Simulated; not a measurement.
**Nudged elastic band run: FH₄Si**

input.yaml

```yaml
crystal:
  periodic: [false, false, false]
  atoms:
    - { symbol: Si, position_ang: [0.000366, 0.0, -0.20491] }
    - { symbol: F, position_ang: [0.000537, 0.0, 1.420534] }
    - { symbol: H, position_ang: [1.413924, 0.0, -0.703272] }
    - { symbol: H, position_ang: [-0.706496, 1.224218, -0.703057] }
    - { symbol: H, position_ang: [-0.706496, -1.224218, -0.703057] }
    - { symbol: H, position_ang: [-0.000437, 0.0, 4.335161] }
magnetization:
  spin_polarized: true
  initial_magnetization: 1
basis:
  gaussian: { orbitals: "6-31G*" }
hamiltonian:
  xc: pbe
  dispersion: d4
neb:
  order_check: false
  images: 9
  f_tol: 0.03
  max_iterations: 60
  final_atoms:
    - { symbol: Si, position_ang: [0.32037802, -3.7e-06, -0.13512016] }
    - { symbol: F, position_ang: [-0.85438474, -3.926e-05, 2.6291407] }
    - { symbol: H, position_ang: [1.46062702, 1.052e-05, -1.11487223] }
    - { symbol: H, position_ang: [-0.50896165, 1.23952824, -0.27397285] }
    - { symbol: H, position_ang: [-0.5089712, -1.23952376, -0.27401831] }
    - { symbol: H, position_ang: [0.09271055, 2.796e-05, 2.61024184] }
  initial_path:
    images:
      - { positions_ang: [[0.000366, 0.0, -0.20491], [0.000537, 0.0, 1.420534], [1.413924, 0.0, -0.703272], [-0.706496, 1.224218, -0.703057], [-0.706496, -1.224218, -0.703057], [-0.000437, 0.0, 4.335161]] }
      - { positions_ang: [[0.00028965, 0.0, -0.16392803], [0.00043633, 0.0, 1.50442717], [1.40649344, 0.0, -0.65986502], [-0.70274256, 1.2176544, -0.65968194], [-0.70274256, -1.2176544, -0.65968194], [-0.00033632, 0.0, 4.08012877]] }
      - { positions_ang: [[0.00021331, 0.0, -0.12294606], [0.00033567, 0.0, 1.58832034], [1.39906289, 0.0, -0.61645805], [-0.69898911, 1.2110908, -0.61630688], [-0.69898911, -1.2110908, -0.61630688], [-0.00023563, 0.0, 3.82509654]] }
      - { positions_ang: [[0.00013696, 0.0, -0.0819641], [0.000235, 0.0, 1.6722135], [1.39163233, 0.0, -0.57305107], [-0.69523567, 1.2045272, -0.57293182], [-0.69523567, -1.2045272, -0.57293182], [-0.00013495, 0.0, 3.5700643]] }
      - { positions_ang: [[6.062e-05, 0.0, -0.04098213], [0.00013433, 0.0, 1.75610667], [1.38420177, 0.0, -0.5296441], [-0.69148223, 1.1979636, -0.52955676], [-0.69148223, -1.1979636, -0.52955676], [-3.427e-05, 0.0, 3.31503207]] }
      - { positions_ang: [[-1.573e-05, 0.0, -1.6e-07], [3.366e-05, 0.0, 1.83999984], [1.37677122, 0.0, -0.48623712], [-0.68772878, 1.1914, -0.4861817], [-0.68772878, -1.1914, -0.4861817], [6.641e-05, 0.0, 3.05999984]] }
      - { positions_ang: [[0.06406302, -7.4e-07, -0.02702416], [-0.17085002, -7.85e-06, 1.99782801], [1.39354238, 2.1e-06, -0.61196414], [-0.65197536, 1.20102565, -0.44373993], [-0.65197726, -1.20102475, -0.44374902], [0.01859524, 5.59e-06, 2.97004824]] }
      - { positions_ang: [[0.12814177, -1.48e-06, -0.05404816], [-0.3417337, -1.571e-05, 2.15565618], [1.41031354, 4.21e-06, -0.73769117], [-0.61622193, 1.2106513, -0.40129816], [-0.61622575, -1.2106495, -0.40131634], [0.03712407, 1.118e-05, 2.88009664]] }
      - { positions_ang: [[0.19222052, -2.22e-06, -0.08107216], [-0.51261738, -2.356e-05, 2.31348436], [1.4270847, 6.31e-06, -0.86341819], [-0.58046851, 1.22027694, -0.35885639], [-0.58047423, -1.22027426, -0.35888366], [0.0556529, 1.678e-05, 2.79014504]] }
      - { positions_ang: [[0.25629927, -2.96e-06, -0.10809616], [-0.68350106, -3.141e-05, 2.47131253], [1.44385586, 8.42e-06, -0.98914521], [-0.54471508, 1.22990259, -0.31641462], [-0.54472271, -1.22989901, -0.31645098], [0.07418172, 2.237e-05, 2.70019344]] }
      - { positions_ang: [[0.32037802, -3.7e-06, -0.13512016], [-0.85438474, -3.926e-05, 2.6291407], [1.46062702, 1.052e-05, -1.11487223], [-0.50896165, 1.23952824, -0.27397285], [-0.5089712, -1.23952376, -0.27401831], [0.09271055, 2.796e-05, 2.61024184]] }
```

Run as:

```bash
$ dft run input.yaml --threads 1 --pin off --max-ram 2048MiB --backend cpu --events-out ev --progress --plain --runs-dir out
```

Output, in part (warnings, iteration lines):

```
NEB end point (image 0): max|allowed force component| = 1.589e-2 eV/Å (the criterion of neb.relax_end_points is 1.000e-2)
NEB end point (image 10): max|allowed force component| = 1.061e-2 eV/Å (the criterion of neb.relax_end_points is 1.000e-2)
NEB iter   1: max|band force component| = 1.857e1 eV/Å  barrier→ = 2.6236 eV  barrier← = 2.0588 eV  Δτ_max = 0.1999 Å  (281 SCF iters)
NEB iter   2: max|band force component| = 2.448e0 eV/Å  barrier→ = 1.3401 eV  barrier← = 0.7753 eV  Δτ_max = 0.1208 Å  (243 SCF iters)
NEB iter   3: max|band force component| = 1.540e0 eV/Å  barrier→ = 1.4622 eV  barrier← = 0.8974 eV  Δτ_max = 0.1462 Å  (235 SCF iters)
NEB iter   4: max|band force component| = 1.200e0 eV/Å  barrier→ = 1.6447 eV  barrier← = 1.0799 eV  Δτ_max = 0.2000 Å  (235 SCF iters)
NEB iter   5: max|band force component| = 1.437e0 eV/Å  barrier→ = 1.3289 eV  barrier← = 0.7641 eV  Δτ_max = 0.2000 Å  (237 SCF iters)
NEB iter   6: max|band force component| = 5.011e0 eV/Å  barrier→ = 1.4581 eV  barrier← = 0.8933 eV  Δτ_max = 0.0977 Å  (243 SCF iters)
NEB iter   7: max|band force component| = 9.680e-1 eV/Å  barrier→ = 1.2983 eV  barrier← = 0.7335 eV  CI = image 5  Δτ_max = 0.2000 Å  (233 SCF iters)
NEB iter   8: max|band force component| = 9.536e-1 eV/Å  barrier→ = 1.3351 eV  barrier← = 0.7703 eV  CI = image 5  Δτ_max = 0.0994 Å  (245 SCF iters)
NEB iter   9: max|band force component| = 1.185e0 eV/Å  barrier→ = 1.3733 eV  barrier← = 0.8085 eV  CI = image 5  Δτ_max = 0.1945 Å  (234 SCF iters)
NEB iter  10: max|band force component| = 6.559e-1 eV/Å  barrier→ = 1.4002 eV  barrier← = 0.8354 eV  CI = image 5  Δτ_max = 0.1889 Å  (243 SCF iters)
NEB iter  11: max|band force component| = 8.427e-1 eV/Å  barrier→ = 1.4022 eV  barrier← = 0.8374 eV  CI = image 5  Δτ_max = 0.1002 Å  (242 SCF iters)
NEB iter  12: max|band force component| = 3.226e-1 eV/Å  barrier→ = 1.3916 eV  barrier← = 0.8268 eV  CI = image 5  Δτ_max = 0.2000 Å  (230 SCF iters)
NEB iter  13: max|band force component| = 1.692e-1 eV/Å  barrier→ = 1.3848 eV  barrier← = 0.8200 eV  CI = image 5  Δτ_max = 0.2000 Å  (256 SCF iters)
NEB iter  14: max|band force component| = 1.900e-1 eV/Å  barrier→ = 1.3845 eV  barrier← = 0.8197 eV  CI = image 5  Δτ_max = 0.1998 Å  (230 SCF iters)
NEB iter  15: max|band force component| = 1.546e-1 eV/Å  barrier→ = 1.3843 eV  barrier← = 0.8195 eV  CI = image 5  Δτ_max = 0.2000 Å  (227 SCF iters)
NEB iter  16: max|band force component| = 4.307e-1 eV/Å  barrier→ = 1.3839 eV  barrier← = 0.8191 eV  CI = image 5  Δτ_max = 0.0992 Å  (231 SCF iters)
NEB iter  17: max|band force component| = 1.402e-1 eV/Å  barrier→ = 1.3834 eV  barrier← = 0.8186 eV  CI = image 5  Δτ_max = 0.2000 Å  (226 SCF iters)
NEB iter  18: max|band force component| = 1.395e-1 eV/Å  barrier→ = 1.3828 eV  barrier← = 0.8180 eV  CI = image 5  Δτ_max = 0.1978 Å  (234 SCF iters)
NEB iter  19: max|band force component| = 1.211e-1 eV/Å  barrier→ = 1.3823 eV  barrier← = 0.8175 eV  CI = image 5  Δτ_max = 0.2000 Å  (245 SCF iters)
NEB iter  20: max|band force component| = 3.489e0 eV/Å  barrier→ = 1.3818 eV  barrier← = 0.8170 eV  CI = image 5  Δτ_max = 0.1017 Å  (228 SCF iters)
NEB iter  21: max|band force component| = 5.339e0 eV/Å  barrier→ = 1.3814 eV  barrier← = 0.8166 eV  CI = image 5  Δτ_max = 0.0502 Å  (239 SCF iters)
NEB iter  22: max|band force component| = 1.962e0 eV/Å  barrier→ = 1.3810 eV  barrier← = 0.8162 eV  CI = image 5  Δτ_max = 0.0990 Å  (236 SCF iters)
NEB iter  23: max|band force component| = 4.833e-1 eV/Å  barrier→ = 1.3809 eV  barrier← = 0.8160 eV  CI = image 5  Δτ_max = 0.2000 Å  (237 SCF iters)
NEB iter  24: max|band force component| = 3.348e-1 eV/Å  barrier→ = 1.3808 eV  barrier← = 0.8160 eV  CI = image 5  Δτ_max = 0.2000 Å  (232 SCF iters)
NEB iter  25: max|band force component| = 3.038e-1 eV/Å  barrier→ = 1.3808 eV  barrier← = 0.8160 eV  CI = image 5  Δτ_max = 0.2000 Å  (234 SCF iters)
NEB iter  26: max|band force component| = 2.936e-1 eV/Å  barrier→ = 1.3808 eV  barrier← = 0.8160 eV  CI = image 5  Δτ_max = 0.1974 Å  (232 SCF iters)
NEB iter  27: max|band force component| = 8.567e-1 eV/Å  barrier→ = 1.3808 eV  barrier← = 0.8160 eV  CI = image 5  Δτ_max = 0.1003 Å  (231 SCF iters)
NEB iter  28: max|band force component| = 2.268e-1 eV/Å  barrier→ = 1.3808 eV  barrier← = 0.8160 eV  CI = image 5  Δτ_max = 0.2000 Å  (205 SCF iters)
NEB iter  29: max|band force component| = 1.085e0 eV/Å  barrier→ = 1.3808 eV  barrier← = 0.8160 eV  CI = image 5  Δτ_max = 0.1983 Å  (222 SCF iters)
NEB iter  30: max|band force component| = 1.336e0 eV/Å  barrier→ = 1.3808 eV  barrier← = 0.8160 eV  CI = image 5  Δτ_max = 0.1985 Å  (207 SCF iters)
NEB iter  31: max|band force component| = 1.990e0 eV/Å  barrier→ = 1.3808 eV  barrier← = 0.8160 eV  CI = image 5  Δτ_max = 0.1963 Å  (214 SCF iters)
NEB iter  32: max|band force component| = 1.398e0 eV/Å  barrier→ = 1.3808 eV  barrier← = 0.8160 eV  CI = image 5  Δτ_max = 0.1972 Å  (212 SCF iters)
NEB iter  33: max|band force component| = 1.753e0 eV/Å  barrier→ = 1.3808 eV  barrier← = 0.8160 eV  CI = image 5  Δτ_max = 0.1992 Å  (214 SCF iters)
NEB iter  34: max|band force component| = 2.080e0 eV/Å  barrier→ = 1.3808 eV  barrier← = 0.8160 eV  CI = image 5  Δτ_max = 0.1991 Å  (211 SCF iters)
NEB iter  35: max|band force component| = 8.780e-1 eV/Å  barrier→ = 1.3808 eV  barrier← = 0.8160 eV  CI = image 5  Δτ_max = 0.1961 Å  (207 SCF iters)
NEB iter  36: max|band force component| = 4.714e-1 eV/Å  barrier→ = 1.3808 eV  barrier← = 0.8160 eV  CI = image 5  Δτ_max = 0.1981 Å  (213 SCF iters)
NEB iter  37: max|band force component| = 4.497e-1 eV/Å  barrier→ = 1.3808 eV  barrier← = 0.8160 eV  CI = image 5  Δτ_max = 0.0992 Å  (205 SCF iters)
NEB iter  38: max|band force component| = 2.477e-1 eV/Å  barrier→ = 1.3808 eV  barrier← = 0.8160 eV  CI = image 5  Δτ_max = 0.0993 Å  (196 SCF iters)
NEB iter  39: max|band force component| = 2.693e-1 eV/Å  barrier→ = 1.3808 eV  barrier← = 0.8160 eV  CI = image 5  Δτ_max = 0.0504 Å  (195 SCF iters)
NEB iter  40: max|band force component| = 2.599e-1 eV/Å  barrier→ = 1.3808 eV  barrier← = 0.8160 eV  CI = image 5  Δτ_max = 0.0501 Å  (192 SCF iters)
NEB iter  41: max|band force component| = 1.708e-1 eV/Å  barrier→ = 1.3808 eV  barrier← = 0.8160 eV  CI = image 5  Δτ_max = 0.0497 Å  (190 SCF iters)
NEB iter  42: max|band force component| = 6.569e-2 eV/Å  barrier→ = 1.3808 eV  barrier← = 0.8160 eV  CI = image 5  Δτ_max = 0.1009 Å  (194 SCF iters)
NEB iter  43: max|band force component| = 1.252e-1 eV/Å  barrier→ = 1.3808 eV  barrier← = 0.8160 eV  CI = image 5  Δτ_max = 0.0505 Å  (190 SCF iters)
NEB iter  44: max|band force component| = 1.477e-1 eV/Å  barrier→ = 1.3808 eV  barrier← = 0.8160 eV  CI = image 5  Δτ_max = 0.0250 Å  (193 SCF iters)
NEB iter  45: max|band force component| = 3.583e-2 eV/Å  barrier→ = 1.3808 eV  barrier← = 0.8160 eV  CI = image 5  Δτ_max = 0.0503 Å  (189 SCF iters)
NEB iter  46: max|band force component| = 5.571e-2 eV/Å  barrier→ = 1.3808 eV  barrier← = 0.8160 eV  CI = image 5  Δτ_max = 0.0250 Å  (191 SCF iters)
NEB iter  47: max|band force component| = 3.629e-2 eV/Å  barrier→ = 1.3808 eV  barrier← = 0.8160 eV  CI = image 5  Δτ_max = 0.0501 Å  (182 SCF iters)
NEB iter  48: max|band force component| = 4.928e-2 eV/Å  barrier→ = 1.3808 eV  barrier← = 0.8160 eV  CI = image 5  Δτ_max = 0.0250 Å  (183 SCF iters)
NEB iter  49: max|band force component| = 4.958e-2 eV/Å  barrier→ = 1.3808 eV  barrier← = 0.8160 eV  CI = image 5  Δτ_max = 0.0151 Å  (180 SCF iters)
NEB iter  50: max|band force component| = 4.558e-2 eV/Å  barrier→ = 1.3808 eV  barrier← = 0.8160 eV  CI = image 5  Δτ_max = 0.0495 Å  (179 SCF iters)
NEB iter  51: max|band force component| = 6.910e-2 eV/Å  barrier→ = 1.3808 eV  barrier← = 0.8160 eV  CI = image 5  Δτ_max = 0.0241 Å  (195 SCF iters)
NEB iter  52: max|band force component| = 8.800e-2 eV/Å  barrier→ = 1.3808 eV  barrier← = 0.8160 eV  CI = image 5  Δτ_max = 0.0121 Å  (197 SCF iters)
NEB iter  53: max|band force component| = 3.834e-2 eV/Å  barrier→ = 1.3808 eV  barrier← = 0.8160 eV  CI = image 5  Δτ_max = 0.0243 Å  (185 SCF iters)
NEB iter  54: max|band force component| = 4.610e-2 eV/Å  barrier→ = 1.3808 eV  barrier← = 0.8160 eV  CI = image 5  Δτ_max = 0.0121 Å  (193 SCF iters)
NEB iter  55: max|band force component| = 4.151e-2 eV/Å  barrier→ = 1.3808 eV  barrier← = 0.8160 eV  CI = image 5  Δτ_max = 0.0121 Å  (187 SCF iters)
NEB iter  56: max|band force component| = 4.390e-2 eV/Å  barrier→ = 1.3808 eV  barrier← = 0.8160 eV  CI = image 5  Δτ_max = 0.0243 Å  (181 SCF iters)
NEB iter  57: max|band force component| = 4.476e-2 eV/Å  barrier→ = 1.3808 eV  barrier← = 0.8160 eV  CI = image 5  Δτ_max = 0.0490 Å  (196 SCF iters)
NEB iter  58: max|band force component| = 4.664e-2 eV/Å  barrier→ = 1.3808 eV  barrier← = 0.8160 eV  CI = image 5  Δτ_max = 0.0987 Å  (191 SCF iters)
NEB iter  59: max|band force component| = 9.906e-2 eV/Å  barrier→ = 1.3808 eV  barrier← = 0.8160 eV  CI = image 5  Δτ_max = 0.0488 Å  (197 SCF iters)
NEB iter  60: max|band force component| = 2.010e-1 eV/Å  barrier→ = 1.3808 eV  barrier← = 0.8160 eV  CI = image 5  Δτ_max = 0.0243 Å  (199 SCF iters)
Error: NEB band did not converge after 60 iterations: max|band force component| = 2.01e-1 eV/Å (threshold 3.0e-2); raise `neb.max_iterations` in a new run, which can start from the last band evaluated (`neb.initial_path`, with `crystal.atoms` and `neb.final_atoms` set to its first and last images), …
```

It did not converge within its limit. The band didn't meet its force threshold, so its energies are provisional: the largest band force was still 0.20 eV/Å, and over the last iterations the top stayed at 1.38 eV.

Final band (atoms are numbered from 1 in the order of the input):

```
image  path coordinate (Å)  energy (kcal/mol)  Si1–F2 (Å)  F2–H6 (Å)
    0                 0.00                0.0        1.63       2.91
    1                 0.57                0.0        1.62       2.94
    2                 1.15                0.0        1.62       3.25
    3                 1.72                0.1        1.62       2.64
    4                 2.29                3.1        1.63       1.95
    5                 2.87               31.8        1.96       1.15
    6                 3.72               15.7        2.77       0.94
    7                 4.57               13.7        3.06       0.95
    8                 5.42               13.4        3.00       0.94
    9                 6.27               13.9        3.10       0.95
   10                 7.13               13.0        3.00       0.95
```

The run took 8.9 min on 1 thread of Arm Neoverse V2, on a shared host, peak memory 0.1 GiB.
